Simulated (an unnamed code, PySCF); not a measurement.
Species: C₃H₆S, net charge 0, singlet state. 
Geometry from a B3LYP-D3(BJ)/def2-TZVP (unnamed code) optimisation:
SMILES: C1SCC1
```xyz
10

C      0.0008     1.3184     0.2509
C     -1.1480     0.2936     0.2181
S     -0.0008    -1.0285    -0.3774
C      1.1487     0.2927     0.2156
H      0.0020     1.9898     1.1112
H      0.0000     1.9219    -0.6563
H     -1.9694     0.5086    -0.4615
H     -1.5445     0.0509     1.2035
H      1.9688     0.5071    -0.4659
H      1.5473     0.0497     1.2000
```

PBE beside other levels, property by property. Cores are frozen in the correlated levels unless marked. Open shells are spin-unrestricted. Spin-orbit coupling is left out. Non-relativistic. CBS marks a two-point X^-3 extrapolation of the correlation energy; Hartree-Fock from the larger set. [CCSD(T)-MP2]/basis is that difference in the basis named. Rows marked 298 K are enthalpies with B3LYP-D3(BJ) harmonic zero-point and thermal terms. Enthalpies of formation rest on the atoms' values in the G2/97 table (older ones for B and Si), with no core term in the frozen-core levels. Frequencies are from the unnamed code or PySCF. The coupled-cluster column (unnamed code) is a level with limits of its own: (a) RI-MP2/CBS(aug-cc-pV(T+d)Z,aug-cc-pV(Q+d)Z)+[CCSD(T)-MP2]/aug-cc-pV(T+d)Z; (b) RI-MP2/CBS(cc-pV(T+d)Z,cc-pV(Q+d)Z)+[CCSD(T)-MP2]/cc-pV(T+d)Z.

| property | PBE/def2-TZVPD (unnamed code) | wB97X-V/def2-TZVPD (unnamed code) | RPA@PBE/cc-pV(Q+d)Z (unnamed code) | CCSD(T)/cc-pV(T+d)Z (unnamed code) | coupled cluster | measured |
|---|---|---|---|---|---|---|
| proton affinity at S, enthalpy at 298 K, to C1C[SH+]C1 (kcal/mol) | 199.7 | 200.5 | 203.3 | 200.6 | 199.1 (b) | - |
| enthalpy of formation at 298 K by atomisation (kcal/mol) | -2.4 | 12.3 | 64.4 | 38.2 | 14.8 (a) | 14.5 |

Measured values: CRC Handbook, as tabulated in the package chemicals; they hold spin-orbit effects, and any other conformers, which all levels lack, and core correlation, which the frozen-core levels lack. This is an older compilation, not checked against later work.

As the rows show:
- proton affinity at S, enthalpy at 298 K, to C1C[SH+]C1: PBE lies 0.6 kcal/mol above coupled cluster.
- enthalpy of formation at 298 K by atomisation: PBE lies 16.9 kcal/mol below the measured value.
